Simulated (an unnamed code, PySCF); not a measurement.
Wanted: the gas-phase enthalpy of formation of C=C(C)C(=O)[SiH3] at 298 K. Reaction (SMILES): C=C(C)C(=O)[SiH3] + 4 C (CH4) -> C=C (C2H4) + C=O (CH2O) [formaldehyde] + 2 CC (C2H6) + C[SiH3] [methylsilane]; bond separation energy.

Each molecule is optimised on its own at B3LYP-D3(BJ)/def2-TZVP (unnamed code), one conformer each, not searched for the lowest. Valence correlation only, unless marked. UHF or UKS for open shells. No spin-orbit coupling. Non-relativistic. CBS marks a two-point X^-3 extrapolation of the correlation energy; Hartree-Fock from the larger set. [CCSD(T)-MP2]/basis is that difference in the basis named. Unstable Hartree-Fock reference: C=C(C)C(=O)[SiH3]. Thermal terms are rigid-rotor harmonic-oscillator values from B3LYP-D3(BJ) frequencies (unnamed code or PySCF) at 298.15 K and 1 atm. 1 Eh = 627.5095 kcal/mol. PBE is always shown; the other two functionals were drawn at random. The atomisation route leaves out scalar relativity and anharmonic zero-point terms, the atoms' spin-orbit terms, and in the frozen-core level the core correlation. Atomic data: G2/97 table in ASE, which holds older values for B and Si.

Tabulated enthalpies of formation of the partners: C (CH4) -17.8 kcal/mol, ATcT 1.112; C=C (C2H4) 12.6 kcal/mol, ATcT 1.112; C=O (CH2O) -26.1 kcal/mol, ATcT 1.112; CC (C2H6) -20.0 kcal/mol, ATcT 1.112; C[SiH3] -7.0 kcal/mol, G2/97 table. G2/97 and CRC values are older and not checked against later work.

| level | computed ΔH of the reaction (kcal/mol) | ΔHf by atomisation and measured atoms (kcal/mol) |
|---|---|---|
| PBE/def2-TZVPD (unnamed code) | 19.1 | -31.2 |
| PBE0-D4/def2-TZVPD (unnamed code + dftd4) | 18.9 | -13.0 |
| wB97M-V/def2-TZVPD (unnamed code) | 17.3 | -9.4 |
| RI-MP2/CBS(cc-pV(T+d)Z,cc-pV(Q+d)Z)+[CCSD(T)-MP2]/cc-pV(T+d)Z (unnamed code) | 17.5 | -7.6 |

Question: Derive ΔHf from the reaction at each level, and compare how far the levels part by the two routes.

Answer: 
The partners sum to 10.7 kcal/mol (products minus other reactants), so ΔHf = (10.7 - ΔH):
- PBE/def2-TZVPD: -8.4
- PBE0-D4/def2-TZVPD: -8.2
- wB97M-V/def2-TZVPD: -6.6
- RI-MP2/CBS(cc-pV(T+d)Z,cc-pV(Q+d)Z)+[CCSD(T)-MP2]/cc-pV(T+d)Z: -6.8
All levels span 1.8 kcal/mol by the reaction and 23.6 by atomisation; without PBE they span 1.6 and 5.4. The target has no sound value in the tables used.
